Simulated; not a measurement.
Input file:

```yaml
crystal:
  periodic: [false, false, false]
  atoms:
    - {symbol: C, position_ang: [0.000000, -0.101062, 0.000000]}
    - {symbol: H, position_ang: [0.000000, 0.602132, -0.862093]}
    - {symbol: H, position_ang: [0.000000, 0.602132, 0.862093]}
basis:
  gaussian: {orbitals: cc-pVTZ-DK, point_charges: [{charge: 0.50, position_ang: [3.912, 0.799, -0.790]}]}
correlation: {method: sc_nevpt2, electrons: outside_noble_gas, active_space: {window: {electrons: 2, orbitals: 2}}}
magnetization: {spin_polarized: true, initial_magnetization: 0}
```

```sh
$ dft run in.yaml --threads 1 --pin off --events-out ev --progress --plain --max-ram 2393MiB
```

One thing in this input was set wrong on purpose, beside settings that are merely unusual. What is the gravest fault, and what does the program do?

Active space on unrestricted orbitals. How the run ends: refused.
```
Error: invalid value for `correlation.active_space`: it starts from restricted Hartree–Fock orbitals; set hamiltonian.xc: hf without magnetization.spin_polarized
```

The calculation behind this (3 atoms in its input) lasted 0.03 s of wall time on one thread of Arm Neoverse V2. The host was shared, so the time is rough. The program was a development build.
